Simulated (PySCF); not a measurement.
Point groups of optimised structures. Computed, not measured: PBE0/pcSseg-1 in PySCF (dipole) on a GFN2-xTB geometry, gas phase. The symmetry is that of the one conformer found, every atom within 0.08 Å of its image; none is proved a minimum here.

Task: Point group, rotor type and polarity of `[CH:1]#[C:2][CH2:3][Si@:4]1([F:5])[CH2:6][C@@H:7]([C:8]#[N:9])[CH2:10]1` with C2–C3–Si4–F5 180°, C3–Si4–C6–C7 -109°, Si4–C6–C7–C8 -131°, C6–C7–C10–Si4 10°, C3–Si4–C10–C7 109°?

Result: Cs; asymmetric top; symmetry number 1; 2 operations, which sort the 18 atoms into 14 sets; dipole 4.56 D, in the ab plane, which is the mirror; A, B, C = 1717, 762.5, 588.2 MHz; heavy atoms equivalent by symmetry: C6/C10.

Task: `[CH3:1][CH2:2][C:3]([NH2:4])=[O:5]` with C1–C2–C3–N4 180°, C2–C3–N4–H 0° and 180°: symmetry, top, dipole?

Result: Cs; asymmetric top; symmetry number 1; 2 operations, which sort the 12 atoms into 10 sets; dipole 3.76 D, in the ab plane, which is the mirror; A, B, C = 9904, 3853, 2873 MHz.

Task: What symmetry has `[CH2:1]=[CH:2][c:3]1[n:4][n:5][cH:6][c:7]([CH3:8])[c:9]1[SiH3:10]` with C1–C2–C3–N4 0°, H–C8–C7–C6 0° (nearest H), H–Si10–C9–C7 0° (nearest H)?

Result: Cs; asymmetric top; symmetry number 1; 2 operations, which sort the 20 atoms into 18 sets; dipole 3.77 D, in the ab plane, which is the mirror; A, B, C = 1468, 1134, 647.2 MHz; heavy atoms equivalent by symmetry: none.

Timing: 3 timed runs behind this (PBE0/pcSseg-1 NMR shielding; inputs of 12 to 20 atoms) took 6.9 to 66 s of wall time each, on one thread of Intel Xeon at 2.7 GHz (where recorded). Some hosts were shared with other jobs.
